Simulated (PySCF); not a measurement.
Molecule: `InChI=1S/C3H7NO2/c1-3(2)4(5)6/h3H,1-2H3`.

Geometry (Å), atoms numbered from 1 in this order:
```xyz
13

C    -0.988   -0.952   -0.055
C    -0.213    0.299   -0.422
C     1.288    0.090   -0.475
N    -0.508    1.364    0.610
O    -1.023    2.385    0.223
O    -0.203    1.114    1.754
H    -0.661   -1.328    0.925
H    -2.069   -0.755   -0.016
H    -0.808   -1.729   -0.811
H    -0.585    0.737   -1.357
H     1.527   -0.662   -1.240
H     1.658   -0.264    0.497
H     1.811    1.022   -0.735
```

Geometry PBE0-D3(BJ)/def2-SVP throughout; GIAO in PySCF 2.14.0 with density-fitted response routines, gas phase, one conformer, non-relativistic; equivalent atoms averaged; functional PBE0.

**Question.** How do the absolute shieldings σ depend on the basis set? (ppm; last column core-seconds on 1 thread of an Arm Neoverse V1, shared host)

**Answer.** 
```tsv
basis set	functions	C2	C1/C3	N4	O5/O6	H10	H7/H8/H9/H11/H12/H13	core-s
pcSseg-0	68	107.0	168.9	-182.1	-423.0	28.36	31.00	4.9
cc-pVDZ	119	117.6	174.9	-134.9	-274.6	27.17	29.98	9.4
aug-cc-pVDZ	201	116.3	173.8	-131.6	-263.8	26.75	29.93	19
cc-pVTZ	278	107.3	165.3	-156.7	-301.3	26.80	29.91	31
IGLO-III	280	100.5	161.0	-171.5	-320.8	26.76	29.96	31
pcSseg-2	314	100.4	161.1	-174.4	-320.7	26.73	29.85	41
```

**Question.** Which nucleus moves most, in ppm?

**Answer.** O5/O6 (oxygen bonded to N): from -423.0 ppm with pcSseg-0 to -263.8 ppm with aug-cc-pVDZ. The smallest spread is 1.15 ppm, at H7/H8/H9/H11/H12/H13. Proton shifts span only some 12 ppm, so a few tenths of a ppm matter as much there as several ppm in carbon.

**Question.** Taking the largest basis, pcSseg-2 (314 functions), as the yardstick, rank the others by their worst heavy-atom deviation.

**Answer.** IGLO-III 2.9 ppm (280 functions), cc-pVTZ 19.4 ppm (278 functions), cc-pVDZ 46.1 ppm (119 functions), aug-cc-pVDZ 56.9 ppm (201 functions), pcSseg-0 102.2 ppm (68 functions).

A small basis that lands close on one nucleus may do so by chance; judge by the trend and by all nuclei.
